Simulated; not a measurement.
in.yaml

```yaml
crystal:
  periodic: [false, false, false]
  atoms:
    - {symbol: O, position_ang: [0.000000, 0.000000, 0.146067]}
    - {symbol: Be, position_ang: [0.000000, 0.000000, -1.235633]}
    - {symbol: H, position_ang: [0.000000, 0.000000, 1.089567]}
basis:
  gaussian: {orbitals: 6-31G}
magnetization: {spin_polarized: false, initial_magnetization: 1}
correlation: {method: fic_mrcisd_q, electrons: outside_noble_gas, active_space: {window: {electrons: 3, orbitals: 3}}}
```

```sh
$ dft run in.yaml --threads 1 --pin off --events-out ev --progress --plain --max-ram 2393MiB
```

(1) Roughly how long does this take on 1 thread of Arm Neoverse V1, shared host, and how much host memory?

```
232 factors; integrals over basis functions are off by at most 2.7e-4 eV
mean field evaluation 1: about -2447.9894 eV, gradient 3.5e1 eV
mean field evaluation 2: about -2447.9903 eV, gradient 3.5e1 eV
mean field evaluation 4: about -2450.9388 eV, gradient 1.3e0 eV
mean field evaluation 8: about -2450.9537 eV, gradient 9.9e-4 eV
mean field -2450.95366553 eV, -90.0708858922 hartree, gradient 8.3e-6 eV, S^2 0.750000; 0 other end points of the search recorded, 0 dependent functions left out
reference -2450.95366553 eV, -90.0708858922 hartree; 7, 6 occupied and 13, 14 virtual orbitals, 232 factors
state -2451.48188024 eV, -90.0902974248 hartree
contracted CI cycle   1: correlation 0.00000000 eV, 0.0000000000 hartree, residual 1.72e1 eV
contracted CI cycle   2: correlation -3.01783212 eV, -0.1109032847 hartree, residual 3.18e0 eV
contracted CI cycle   3: correlation -3.18860487 eV, -0.1171790677 hartree, residual 1.13e0 eV
contracted CI cycle   4: correlation -3.20975505 eV, -0.1179563224 hartree, residual 3.28e-1 eV
contracted CI cycle   5: correlation -3.21150342 eV, -0.1180205737 hartree, residual 9.89e-2 eV
contracted CI cycle   6: correlation -3.21165496 eV, -0.1180261430 hartree, residual 2.80e-2 eV
contracted CI cycle   7: correlation -3.21166706 eV, -0.1180265874 hartree, residual 8.70e-3 eV
contracted CI cycle   8: correlation -3.21166833 eV, -0.1180266341 hartree, residual 2.78e-3 eV
contracted CI cycle   9: correlation -3.21166845 eV, -0.1180266388 hartree, residual 9.57e-4 eV
state -2451.48188024 eV, -90.0902974248 hartree; corrected -2454.84535315 eV, -90.2139027742 hartree
Total energy: -2454.84535315 eV, -90.2139027742 hartree
```

Natural occupations: 1.9831 1.0000 0.0169.

For the same geometry and basis full CI lies 64.5 meV lower.

## Answers

(1) 0.33 s wall and 0.05 GiB.
